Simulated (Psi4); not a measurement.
# B3LYP/cc-pVDZ (sweep point 1) run of H2O (water)

What is the vertical ionisation energy of H2O (water) at B3LYP/cc-pVDZ (sweep point 1)? 

Program for the calculation: Psi4 1.11.

**1. Starting point**

The species is H2O (3 atoms), meant as a singlet with charge 0. SMILES: `O`. Geometry: relaxed at PBE0-D4/def2-TZVP.

Bond lengths: O1–H2 0.960 Å, O1–H3 0.960 Å. Angles: H2–O1–H3 105.1°.

**2. A single-point energy at B3LYP/cc-pVDZ (sweep point 1)**

input.in reads:

```
memory 1600 mb

molecule mol {
  0 1
  O     -0.302700     0.200200    -0.140600
  H      0.466500     0.548400     0.315300
  H     -0.163800    -0.748600    -0.174700
  symmetry c1
}

set basis cc-pVDZ
set puream true
set scf_type pk
set dft_radial_points 99
set dft_spherical_points 590

result, w = energy('b3lyp', return_wfn=True)
```

The run is started by

```console
psi4 -i input.in -o input.out -n 1
```

input.out, shortened:

```text
[...]
  Running in c1 symmetry.
[...]
  Nuclear repulsion =    9.171300754468179
[...]
  Multiplicity = 1
[...]
  Nalpha       = 5
  Nbeta        = 5
[...]
    Number of basis functions: 24
[...]
   @RKS iter   1:   -76.27226578547022   -1.67207e-01   2.65139e-02 ADIIS/DIIS
[...]
   @RKS iter   6:   -76.42038202003634   -6.09048e-08   6.27254e-07 DIIS
[...]
    Orbital Energies [Eh]
    ---------------------
    Doubly Occupied:
       1A    -19.122088     2A     -0.993892     3A     -0.514200
       4A     -0.363420     5A     -0.287702
[...]
  @RKS Final Energy:   -76.42038202003634
   => Energetics <=
    Nuclear Repulsion Energy =              9.1713007544681791
    One-Electron Energy =                -123.1825143774637468
    Two-Electron Energy =                  45.1672222471095068
    DFT Exchange-Correlation Energy =      -7.5763906441502860
    Empirical Dispersion Energy =           0.0000000000000000
    VV10 Nonlocal Energy =                  0.0000000000000000
    Total Energy =                        -76.4203820200363424
[...]
 Multipole Moments:
 ------------------------------------------------------------------------------------
     Multipole            Electronic (a.u.)      Nuclear  (a.u.)        Total (a.u.)
 ------------------------------------------------------------------------------------
 L = 1.  Multiply by 2.5417464519 to convert [e a0] to [Debye]
 Dipole X            :         -0.1907391            0.8318109            0.6410718
 Dipole Y            :          0.1151936           -0.5024246           -0.3872310
 Dipole Z            :          0.0000000            0.0000000            0.0000000
 Magnitude           :                                                    0.7489466
[...]
```

It took 3.3 s on 1 thread of Intel Xeon Platinum 8375C at 2.90GHz (Ice Lake), shared host; peak memory 0.35 GiB.

**3. The doublet cation at the same level**

input.inp reads:

```
memory 1600 MB

molecule {
  1 2
  O     -0.302700     0.200200    -0.140600
  H      0.466500     0.548400     0.315300
  H     -0.163800    -0.748600    -0.174700
  symmetry c1
}

set basis cc-pVDZ
set reference uks
set puream true
set scf_type pk
set dft_radial_points 99
set dft_spherical_points 590
set maxiter 150

e_tot = energy("b3lyp")
```

The run is started by

```console
psi4 -i input.inp -o input.out -n 1
```

input.out, shortened:

```text
[...]
  Running in c1 symmetry.
[...]
  Nuclear repulsion =    9.171300754468179
[...]
  Multiplicity = 2
[...]
  Nalpha       = 5
  Nbeta        = 4
[...]
    Number of basis functions: 24
[...]
   @UKS iter   1:   -75.95839424792445    1.46665e-01   6.10339e-03 ADIIS/DIIS
[...]
   @UKS iter   7:   -75.96788747560005   -1.19474e-08   2.99973e-07 DIIS
[...]
   @S^2 Observed:                7.522278937E-01
[...]
    Orbital Energies [Eh]
    ---------------------
    Alpha Occupied:
       1A    -19.710069     2A     -1.538522     3A     -1.009441
       4A     -0.880455     5A     -0.871279
    Alpha Virtual:
       6A     -0.282445     7A     -0.201146     8A      0.185896
       9A      0.221908    10A      0.424518    11A      0.467864
      12A      0.589510    13A      0.796467    14A      0.800763
      15A      1.003170    16A      1.127384    17A      1.273378
      18A      1.679368    19A      1.686707    20A      2.370930
      21A      2.419058    22A      2.631124    23A      2.947864
      24A      3.249908
[...]
  @UKS Final Energy:   -75.96788747560005
   => Energetics <=
    Nuclear Repulsion Energy =              9.1713007544681791
    One-Electron Energy =                -118.0779063538029732
    Two-Electron Energy =                  40.1949792815316727
    DFT Exchange-Correlation Energy =      -7.2562611577969296
    Empirical Dispersion Energy =           0.0000000000000000
    VV10 Nonlocal Energy =                  0.0000000000000000
    Total Energy =                        -75.9678874756000511
[...]
 Multipole Moments:
 ------------------------------------------------------------------------------------
     Multipole            Electronic (a.u.)      Nuclear  (a.u.)        Total (a.u.)
 ------------------------------------------------------------------------------------
 L = 1.  Multiply by 2.5417464519 to convert [e a0] to [Debye]
 Dipole X            :         -0.0225059            0.8318109            0.8093050
 Dipole Y            :          0.0136014           -0.5024246           -0.4888232
 Dipole Z            :          0.0000000            0.0000000            0.0000000
 Magnitude           :                                                    0.9454749
[...]
```

Run time: 4.8 s. Hardware: 1 thread of Intel Xeon Platinum 8375C at 2.90GHz (Ice Lake), shared host; peak memory 0.35 GiB.

**4. Outcome**

Level: B3LYP/cc-pVDZ (sweep point 1).

| quantity | value |
| --- | --- |
| singlet H2O: total energy | -76.42038 Eh |
| singlet H2O: dipole moment | 1.90 D |
| singlet H2O: HOMO energy | -7.83 eV |
| singlet H2O: LUMO energy | 1.41 eV |
| singlet H2O: HOMO–LUMO gap | 9.24 eV |
| doublet cation: total energy | -75.96789 Eh |
| doublet cation: HOMO energy (highest over α and β) | -22.87 eV |
| doublet cation: LUMO energy (lowest over α and β) | -16.73 eV |
| doublet cation: ⟨S²⟩ | 0.752 |
| vertical ionisation energy (to the doublet cation) | 12.313 eV |

In words: Removing an electron at fixed nuclei costs 12.31 eV (1188 kJ/mol). The negative HOMO energy of the first species, 7.83 eV, lies 4.48 eV below that difference.
